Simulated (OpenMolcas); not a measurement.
**NH2 (SMILES [NH2]): a chain of runs**

Aim: a series of 19 runs (ROHF/ANO-RCC-MB, CASSCF(7,6)/ANO-RCC-VDZP, MC-PDFT[tPBE](7,6)/ANO-RCC-VDZP, MC-PDFT[ftPBE](7,6)/ANO-RCC-VDZP, CASPT2[IPEA 0.1](7,6)/ANO-RCC-VDZP, MRACPF(7,6)/ANO-RCC-VDZP, PC-NEVPT2(7,6)/ANO-RCC-VDZP, RASSCF(7,6)/ANO-RCC-VDZP, and more) of H2N. 

Program for the calculation: OpenMolcas 26.06.

1 further run of the same task is left out (set aside as unsound or not needed).

### Step 1. Starting point

NH2 has 3 atoms, charge 0, and is taken as a doublet. As SMILES, `[NH2]`. The shape is that of a PBE0-D4/def2-TZVP optimisation.

Bond lengths: N1–H2 1.027 Å, N1–H3 1.027 Å. Angles: H2–N1–H3 103.1°.

### Step 2. A single-point energy at ROHF/ANO-RCC-MB (DKH2) (run 1)

step1.input

```
>>> EXPORT MOLCAS_PRINT=2
&GATEWAY
Coord
3
angstrom
N        0.337090      -0.200010       0.166180
H        0.130750       0.805920       0.159430
H       -0.467840      -0.605900      -0.325600
Basis
ANO-RCC-MB
Group
NoSym
&SEWARD
&SCF
UHF
Spin
2
PrOrbitals
1 2
&RASSCF
FileOrb
$Project.UnaOrb
Spin
2
Nactel
1 0 0
Inactive
4
Ras2
1
OutOrbitals
Canonical
OrbListing
Nothing
```

Run with:

```
export MOLCAS_MEM=1860
pymolcas step1.input > step1.log
```

Log:

```text
--- Start Module: gateway ---
[...]
--- Stop Module: gateway /rc=_RC_ALL_IS_WELL_ ---
[...]
      Basis functions            7
[...]
--- Start Module: scf ---
[...]
       Convergence after   9 Iterations
[...]
::    Total SCF energy                                -55.5197740522
[...]
      Total spin, S                                     0.5033648616
[...]
--- Stop Module: scf /rc=_RC_ALL_IS_WELL_ ---
[...]
--- Start Module: rasscf ---
[...]
      Number of active orbitals                  1
[...]
      Spin quantum number                      0.5
[...]
      Active orbitals                            1
[...]
      Number of CSFs                             1
[...]
      Number of root(s) required                 1
[...]
      Convergence after  6 iterations
[...]
      printout of CI-coefficients larger than  0.05 for root  1
      energy=     -55.517628
      conf/sym  1     Coeff  Weight
             1  u   1.00000 1.00000
      Natural orbitals and occupation numbers for root  1
      sym 1:   1.000000
      ************************************************************************************************************************
      *                                                    Final results                                                     *
[...]
::    RASSCF root number  1 Total energy:    -55.51762768
[...]
      Total electronic charge=    9.000000
      Total            charge=   -0.000000
[...]
      Dipole Moment (debye):
      Origin of the operator (angstrom)=    0.2735   -0.1623    0.1348
                   X= -1.4717E+00               Y=  8.7321E-01               Z= -7.2549E-01           Total=  1.8587E+00
      Quadrupole Moment (debye*angstrom):
[...]
--- Stop Module: rasscf /rc=_RC_ALL_IS_WELL_ ---
[...]
```

Run time: 3.9 s. Hardware: 1 thread of AMD EPYC 7R43 (Zen 3), shared host; peak memory 0.37 GiB.

### Step 3. The vertical excitations at CASSCF(7,6)/ANO-RCC-VDZP (DKH2, 3 states averaged) (run 2)

step2.inp

```
* H2N CASSCF
&GATEWAY
Coord
3
angstrom
N        0.337090      -0.200010       0.166180
H        0.130750       0.805920       0.159430
H       -0.467840      -0.605900      -0.325600
Basis = ANO-RCC-MB
Group = NoSym
&SEWARD
&RASSCF
FileOrb = $CurrDir/step1.RasOrb
Spin = 2
Nactel = 7 0 0
Inactive = 1
Ras2 = 6
CIRoot = 3 3 1
OrbListing = Nothing
>>> COPY $Project.RunFile RUNFIL1
>>> COPY $Project.RasOrb INPORB
&GATEWAY
Coord
3
angstrom
N        0.337090      -0.200010       0.166180
H        0.130750       0.805920       0.159430
H       -0.467840      -0.605900      -0.325600
Basis = ANO-RCC-VDZP
Group = NoSym
&SEWARD
>>> COPY $Project.RunFile RUNFIL2
&EXPBAS
&RASSCF
FileOrb = $Project.ExpOrb
Spin = 2
Nactel = 7 0 0
Inactive = 1
Ras2 = 6
CIRoot = 3 3 1
OrbListing = Nothing
```

Run with:

```
export MOLCAS_MEM=1860
pymolcas step2.inp > step2.log
```

Log:

```text
[...]
      Basis functions            7
[...]
      Number of active orbitals                  6
[...]
      Spin quantum number                      0.5
[...]
      Active orbitals                            6
[...]
      Number of CSFs                           210
[...]
      Number of root(s) required                 3
[...]
      Convergence after  5 iterations
[...]
      Natural orbitals and occupation numbers for root  1
      sym 1:   1.977593   1.973168   1.995470   1.000000   0.026534   0.027236
      Natural orbitals and occupation numbers for root  2
      sym 1:   1.985680   1.971918   1.001352   1.996697   0.020554   0.023799
      Natural orbitals and occupation numbers for root  3
      sym 1:   1.985955   1.006680   1.967671   1.989055   0.027116   0.023523
      ************************************************************************************************************************
      *                                                    Final results                                                     *
[...]
::    RASSCF root number  1 Total energy:    -55.56441930
::    RASSCF root number  2 Total energy:    -55.48600597
::    RASSCF root number  3 Total energy:    -55.26247115
[...]
      Basis functions           24
[...]
      Convergence after 12 iterations
[...]
      Natural orbitals and occupation numbers for root  1
      sym 1:   1.996841   1.975572   1.978314   1.000000   0.023521   0.025753
      Natural orbitals and occupation numbers for root  2
      sym 1:   1.987081   1.974257   1.000290   1.998617   0.016646   0.023109
[...]
::    RASSCF root number  1 Total energy:    -55.65706624
::    RASSCF root number  2 Total energy:    -55.56530527
::    RASSCF root number  3 Total energy:    -55.39276547
[...]
      Total electronic charge=    9.000000
      Total            charge=   -0.000000
[...]
```

Run time: 8.1 s. Hardware: 1 thread of AMD EPYC 7R43 (Zen 3), shared host; peak memory 0.41 GiB.

The roots found:

```csv
excited state,energy (eV)
1,2.497
2,7.192
```

Runs 3 to 12 aren't shown in full; the table further down has their settings and results.

### Step 4. The vertical excitations at CASPT2[IPEA 0.1](7,6)/ANO-RCC-VDZP (DKH2, ipea shift 0.1 Eh, pt2 variant RMS, 3 states averaged) (run 13)

step13.input

```
&GATEWAY
  Coord
  3
  angstrom
  N        0.337090      -0.200010       0.166180
  H        0.130750       0.805920       0.159430
  H       -0.467840      -0.605900      -0.325600
  Basis=ANO-RCC-VDZP
  Group=NoSym

&SEWARD

&RASSCF
  FileOrb=$CurrDir/step2.RasOrb
  Spin=2
  Nactel=7 0 0
  Inactive=1
  Ras2=6
  CIRoot=3 3 1
  OrbListing=Nothing

&CASPT2
  RMultistate=all
  IPEA=0.1
  Imaginary=0.2
  Frozen=0
```

Run with:

```
export MOLCAS_MEM=1860
pymolcas step13.input > step13.log
```

Log:

```text
[...]
      Basis functions           24
[...]
      Number of active orbitals                  6
[...]
      Spin quantum number                      0.5
[...]
      Active orbitals                            6
[...]
      Number of CSFs                           210
[...]
      Number of root(s) required                 3
[...]
      Convergence after  4 iterations
[...]
      printout of CI-coefficients larger than  0.05 for root  1
      energy=     -55.657067
      conf/sym  111111     Coeff  Weight
             1  222u00   0.98661 0.97340
            44  2uduud  -0.05876 0.00345
            61  202u02   0.07617 0.00580
            68  ud2uud  -0.05191 0.00270
[...]
      Natural orbitals and occupation numbers for root  1
      sym 1:   1.996841   1.975572   1.978312   1.000000   0.023522   0.025753
      Natural orbitals and occupation numbers for root  2
      sym 1:   1.987082   1.974258   1.000289   1.998617   0.016645   0.023109
      Natural orbitals and occupation numbers for root  3
      sym 1:   1.988907   1.003315   1.972862   1.996031   0.020563   0.018321
      ************************************************************************************************************************
      *                                                    Final results                                                     *
[...]
::    RASSCF root number  1 Total energy:    -55.65706659
::    RASSCF root number  2 Total energy:    -55.56530545
::    RASSCF root number  3 Total energy:    -55.39276493
[...]
      Total electronic charge=    9.000000
      Total            charge=   -0.000000
[...]
      Reference weight:           0.95742
[...]
::    RMS-CASPT2 Root  1     Total energy:    -55.77817126
::    RMS-CASPT2 Root  2     Total energy:    -55.69625233
::    RMS-CASPT2 Root  3     Total energy:    -55.53002842
[...]
```

It took 4.5 s on 1 thread of AMD EPYC 7R43 (Zen 3), shared host; peak memory 0.37 GiB.

The roots found:

```csv
excited state,energy (eV)
1,2.229
2,6.752
```

Runs 14 to 18 aren't shown in full; the table further down has their settings and results.

### Step 5. A calculation of the kind “spin-orbit” at CASPT2(7,6)/ANO-RCC-VDZP (DKH2, ipea shift 0.25 Eh, pt2 variant MS, 3 states averaged, second multiplicity 4) (run 19)

step19.inp

```
>>> EXPORT MOLCAS_PRINT=2

&GATEWAY
  COORD
  3
  angstrom
  N        0.337090      -0.200010       0.166180
  H        0.130750       0.805920       0.159430
  H       -0.467840      -0.605900      -0.325600
  BASIS
  ANO-RCC-VDZP
  GROUP
  NoSym
  AMFI
  ANGMOM
  0.0 0.0 0.0

&SEWARD

&RASSCF
  FILEORB
  $CurrDir/step2.RasOrb
  SPIN
  2
  NACTEL
  7 0 0
  INACTIVE
  1
  RAS2
  6
  CIROOT
  3 3 1
  ORBLISTING
  Nothing

&CASPT2
  MULTISTATE
  all
  IPEA
  0.25
  SIG2
  0.3
>>> COPY $Project.JobMix JOB001

&RASSCF
  FILEORB
  $CurrDir/step2.RasOrb
  SPIN
  4
  NACTEL
  7 0 0
  INACTIVE
  1
  RAS2
  6
  CIROOT
  3 3 1
  ORBLISTING
  Nothing

&CASPT2
  MULTISTATE
  all
  IPEA
  0.25
  SIG2
  0.3
>>> COPY $Project.JobMix JOB002

&RASSI
  NROFJOBIPHS
  2 all
  SPINORBIT
  EJOB
  SOCOUPLING
  0
```

Run with:

```
export MOLCAS_MEM=1860
pymolcas step19.inp > step19.log
```

Log:

```text
[...]
      Basis functions           24
[...]
      Number of active orbitals                  6
[...]
      Spin quantum number                      0.5
[...]
      Active orbitals                            6
[...]
      Number of CSFs                           210
[...]
      Number of root(s) required                 3
[...]
      Convergence after  4 iterations
[...]
      Natural orbitals and occupation numbers for root  1
      sym 1:   1.996841   1.975572   1.978312   1.000000   0.023522   0.025753
      Natural orbitals and occupation numbers for root  2
      sym 1:   1.987082   1.974258   1.000289   1.998617   0.016645   0.023109
      Natural orbitals and occupation numbers for root  3
      sym 1:   1.988907   1.003315   1.972862   1.996031   0.020563   0.018321
      ************************************************************************************************************************
      *                                                    Final results                                                     *
[...]
::    RASSCF root number  1 Total energy:    -55.65706659
::    RASSCF root number  2 Total energy:    -55.56530545
[...]
      Convergence after 11 iterations
[...]
      Natural orbitals and occupation numbers for root  1
      sym 1:   1.998250   1.991169   1.004452   1.000000   0.996922   0.009207
      Natural orbitals and occupation numbers for root  2
      sym 1:   1.997861   1.982208   1.014566   1.000000   0.020462   0.984903
[...]
      Total electronic charge=    9.000000
      Total            charge=   -0.000000
[...]
::    SO-RASSI State   15     Total energy:     -55.35256063098462
::    SO-RASSI State   16     Total energy:     -55.35256063098462
::    SO-RASSI State   17     Total energy:     -55.35256055071171
::    SO-RASSI State   18     Total energy:     -55.35256055071171
[...]
```

It took 7.8 s on 1 thread of AMD EPYC 7R43 (Zen 3), shared host; peak memory 0.37 GiB.

The roots found:

```csv
excited state,energy (eV),strength,label
1,2.227,0.0038,doublet
2,6.745,0.0000,doublet
3,7.229,0.0000,quartet
4,9.284,0.0000,quartet
5,11.476,0.0000,quartet
```

### Step 6. Overview of the runs

```csv
run,level,task,start basis,partner,energy (Eh),dipole moment (D) of the reference,wall time
1,ROHF/ANO-RCC-MB (DKH2),energy,–,base,-55.517628,1.86,3.9 s
2,"CASSCF(7,6)/ANO-RCC-VDZP (DKH2, 3 states averaged)",excited,ANO-RCC-MB,base,-55.657066,1.81,8.1 s
3,"MC-PDFT[tPBE](7,6)/ANO-RCC-VDZP (DKH2, 3 states averaged)",excited,–,base,-55.844127,–,4.8 s
4,"CASSCF(7,6)/ANO-RCC-VDZP (DKH2, 3 states averaged)",excited,–,base,-55.657067,1.81,4.2 s
5,"MC-PDFT[ftPBE](7,6)/ANO-RCC-VDZP (DKH2, hybrid share 0.25, 3 states averaged)",excited,–,base,-55.813186,1.81,4.8 s
6,"CASSCF(7,6)/ANO-RCC-VDZP (DKH2, root 2, 3 states averaged)",optimise,–,base,-55.592084,–,23 s
7,"CASPT2[IPEA 0.1](7,6)/ANO-RCC-VDZP (DKH2, fock type G2, ipea shift 0.1 Eh, pt2 variant XMS, 3 states averaged)",excited,–,base,-55.773371,1.81,4.2 s
8,"CASPT2[IPEA 0.1](7,6)/ANO-RCC-VDZP (DKH2, ipea shift 0.1 Eh, pt2 variant SS)",energy,–,N1–H3 1.28 Å,-55.748444,1.67,3.9 s
9,"MRACPF(7,6)/ANO-RCC-VDZP (DKH2)",excited,–,base,-55.789989,1.92,7.5 s
10,"CASSCF(7,6)/ANO-RCC-VDZP (DKH2, 3 states averaged, root 1)",gradient,–,base,-55.657067,1.81,5.4 s
11,"CASSCF(7,6)/ANO-RCC-VDZP (DKH2)",frequencies,–,base,-55.659774,1.80,20 s
12,"PC-NEVPT2(7,6)/ANO-RCC-VDZP (DKH2, pt2 variant QD-PC-NEVPT2, 3 states averaged)",excited,–,base,-55.767769,1.81,4.5 s
13,"CASPT2[IPEA 0.1](7,6)/ANO-RCC-VDZP (DKH2, ipea shift 0.1 Eh, pt2 variant RMS, 3 states averaged)",excited,–,base,-55.778171,1.81,4.5 s
14,"RASSCF(7,6)/ANO-RCC-VDZP (DKH2, 3 states averaged)",excited,–,base,-55.636564,1.87,5.7 s
15,"CASSCF(7,6)/ANO-RCC-VDZP (DKH2, valence bond yes)",energy,–,base,not converged,–,3.6 s
16,"CASPT2[IPEA 0.1](7,6)/ANO-RCC-VDZP (DKH2, ipea shift 0.1 Eh, pt2 variant RMS, real shift 0.2 Eh, 3 states averaged)",excited,–,base,-55.775350,1.81,4.2 s
17,"CASSCF(7,6)/ANO-RCC-VDZP (DKH2)",scan,–,base,-55.659520,–,23 s
18,"CASSCF(7,6)/ANO-RCC-VDZP (DKH2, multiplet size 2, 3 states averaged)",magnetism,–,base,-55.657067,–,4.2 s
19,"CASPT2(7,6)/ANO-RCC-VDZP (DKH2, ipea shift 0.25 Eh, pt2 variant MS, 3 states averaged, second multiplicity 4)",spin-orbit,–,base,-55.774293,–,7.8 s
```

### Step 7. What came out

```
                                                                           quantity         value
                  run 19, CASPT2(7,6)/ANO-RCC-VDZP: energy of the lowest of 6 roots  -55.77429 Eh
run 19, CASPT2(7,6)/ANO-RCC-VDZP: lowest excitation energy within this active space       2.23 eV
```

In run 1 the basis is minimal, so the values are rough. All runs together took 2.5 min, the longest 23 s. 
